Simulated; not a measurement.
A run for the program: FCI/6-31G on LiF, a point of a bond scan (R = 3.592 Å).

Input:
```yaml
crystal:
  periodic: [false, false, false]
  atoms:
    - {symbol: Li, position_ang: [-0.00000000, -0.00000000, -1.17123669]}
    - {symbol: F, position_ang: [0.00000000, 0.00000000, 2.42055583]}
basis:
  gaussian:
    orbitals: 6-31G
magnetization: {spin_polarized: false}
correlation: {method: fci, electrons: outside_noble_gas}
```

The head of its log:

```
Functional definition: HF
[...]
integrals: 0.00 GiB planned
303 factors; integrals over basis functions are off by at most 8.3e-8 eV
mean field: 0.04 GiB planned
mean field evaluation 1: about -2902.4237 eV, gradient 3.9e1 eV
mean field evaluation 2: about -2902.4238 eV, gradient 3.9e1 eV
mean field evaluation 4: about -2904.8701 eV, gradient 2.8e0 eV
mean field evaluation 8: about -2904.9019 eV, gradient 2.3e-1 eV
mean field -2904.90224197 eV, -106.7531883791 hartree, gradient 7.7e-6 eV, S^2 0.000000; 0 other end points of the search recorded, 0 dependent functions left out; unrestricted orbitals would lower it
mean field evaluation 16: about -2904.7654 eV, gradient 5.0e0 eV
mean field evaluation 32: about -2905.9897 eV, gradient 7.2e-5 eV
unrestricted determinant -2905.98969289 eV, -106.7931514632 hartree, S^2 0.9730
2 core orbitals not correlated
reference -2904.90224197 eV, -106.7531883791 hartree; 4, 4 occupied and 12, 12 virtual orbitals, 303 factors
```

**Question.** Predict the final total energy.

**Answer.** -106.9001 hartree.
